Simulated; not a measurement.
**Cs2SnI6 (Fm-3m, No. 225): band gap by level of theory**

No measured gap is used here.

```csv
level (code),value (eV),cell (Å³/atom)
LDA,0.00,39.91
PBE,[?],43.67
PBEsol,0.08,43.67
dielectric-dependent PBEsol hybrid,1.15,43.67
HSE06,0.92,43.67
```

**Question.** Some entries are withheld; supply them.

**Answer.** 
- PBE, value (eV): 0.16

Computed values are for a static lattice. Spin–orbit coupling is included only where a level's name says +SOC; with heavier elements it mostly lowers gaps and can invert bands. A gap of zero means that the bands touch or overlap; how far they overlap is not shown.  The dielectric-dependent PBEsol hybrid took an exact-exchange fraction of 0.192 (1/ε∞ as computed). Values are at the measured cell; LDA at the level's own equilibrium cell. Cutoffs and k meshes differ between the levels. The program's density-functional and Hartree–Fock values are scalar-relativistic unless marked +SOC, with PAW data made under PBE.
